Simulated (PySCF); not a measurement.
These 2 structures share the formula [C5H12P]- (charge -1). Method used: PBE0-D3(BJ)/def2-SVP geometry optimisation, gas phase in PySCF. Energies are electronic, without zero-point or thermal terms, for one conformer each. No frequencies were run at this level. Point groups hold within 0.08 Å.

**Question.** Order them by energy at this level, lowest first, and give relative energies in kJ/mol.
A. `[CH3:1][C:2]([CH3:3])([CH3:4])[CH2:5][PH-:6]` (charge -1) with C2–C5–P6–H 83°
B. `[CH3:1][CH2:2][C:3]([CH3:4])([CH3:5])[PH-:6]` (charge -1) with C1–C2–C3–C4 179°, C2–C3–P6–H -62°

**Answer.** A (0.0), B (5.2).

As drawn, the lower has a quaternary carbon, which the higher lacks. Neighbours under 21 kJ/mol apart (CC(C)(C)C[PH-] and CCC(C)(C)[PH-]) can change places with a better method, another conformer or zero-point energy.

```csv
SMILES,E (Eh),E rel (kJ/mol),dipole about centre of mass (D),point group,"A, B, C (MHz)"
CC(C)(C)C[PH-],-538.48945,0.0,6.43,–,"4386, 1640, 1634"
CCC(C)(C)[PH-],-538.48748,5.2,4.69,C1,"2926, 2355, 1871"
```

**Question.** How do the relative energies change in single points at PBE0/pcSseg-1 (no added dispersion term) on the same geometries?

**Answer.** 
| SMILES | PBE0-D3(BJ)/def2-SVP (kJ/mol) | PBE0/pcSseg-1 (kJ/mol) | shift |
| --- | --- | --- | --- |
| CC(C)(C)C[PH-] | 0.0 | 0.0 | 0.0 |
| CCC(C)(C)[PH-] | 5.2 | 6.3 | +1.1 |

Each column counts from its own lowest isomer. The order is unchanged; the largest shift is 1.1 kJ/mol.

Wall time of the runs with 18 atoms in the input: PBE0/pcSseg-1 NMR shielding (2 runs), 22 to 38 s each; PBE0-D3(BJ)/def2-SVP geometry optimisation (2 runs), 31 s to 1.9 min each. They ran on one thread of Arm Neoverse N1 or Intel Xeon 6975P-C. Each time covers all that its run computed. The hosts were shared, so the times are rough.
